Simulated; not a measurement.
How the bulk modulus B0 of chalcopyrite CuInS2 moves with the method

No measured value is used here.

Q: Put these levels in order of the bulk modulus B0 that they give for chalcopyrite CuInS2, smallest first: LDA, PBE, PBE-D3(BJ), r²SCAN+rVV10.

A: PBE (64.7 GPa), PBE-D3(BJ) (72.6 GPa), r²SCAN+rVV10 (77.1 GPa), LDA (83.8 GPa)

Unless a cell is named, each level is at its own relaxed cell (LDA 20.11, PBE 21.84, PBE-D3(BJ) 21.01, r²SCAN+rVV10 20.94 Å³/atom).

Each level is taken at its own relaxed cell. Cutoffs differ between the levels. The program's density-functional and Hartree–Fock values are scalar-relativistic unless marked +SOC, with PAW data made under PBE.
